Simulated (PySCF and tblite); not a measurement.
Values are calculated unless marked as measured or tabulated.
3 regioisomers of C4H5NS:

| isomer | SMILES |
| --- | --- |
| A | [CH3:1][c:2]1[cH:3][cH:4][n:5][s:6]1 |
| B | [CH3:1][c:2]1[cH:3][n:4][s:5][cH:6]1 |
| C | [CH3:1][c:2]1[cH:3][cH:4][s:5][n:6]1 |

Protocol: conformer search, at most 6 conformers an isomer, GFN2-xTB geometries, energies B3LYP/def2-SVP (IEF-PCM, chloroform) (D3(BJ) added where defined), GIAO shieldings WP04/pcSseg-1 (IEF-PCM, chloroform), weights at 298.15 K with GFN2-xTB thermal terms. Programs: PySCF with density fitting and tblite.

(1) What shifts does each isomer give (ppm)?

Shifts are unscaled: against experiment ¹³C can be off by 15 ppm or more and ¹H by 0.8 ppm.

Results:

(1) 
A: ¹H (against TMS): 8.16 (H4, 1H), 7.00 (H3, 1H), 2.80 (H1, 3H). ¹³C (against TMS): 184.3 (C2), 163.3 (C4), 128.2 (C3), 18.4 (C1).

B: ¹H (against TMS): 8.26 (H3, 1H), 8.13 (H6, 1H), 2.55 (H1, 3H). ¹³C (against TMS): 164.9 (C3), 158.7 (C6), 141.9 (C2), 16.4 (C1).

C: ¹H (against TMS): 8.47 (H4, 1H), 7.12 (H3, 1H), 2.72 (H1, 3H). ¹³C (against TMS): 174.8 (C2), 164.1 (C4), 129.1 (C3), 23.2 (C1).

Timing: the calculation behind this (11 atoms in its input) needed 61 s (wall time) on one thread of Arm Neoverse V1, with a peak memory of 0.73 GiB. The host was shared with other jobs, which can slow a run.
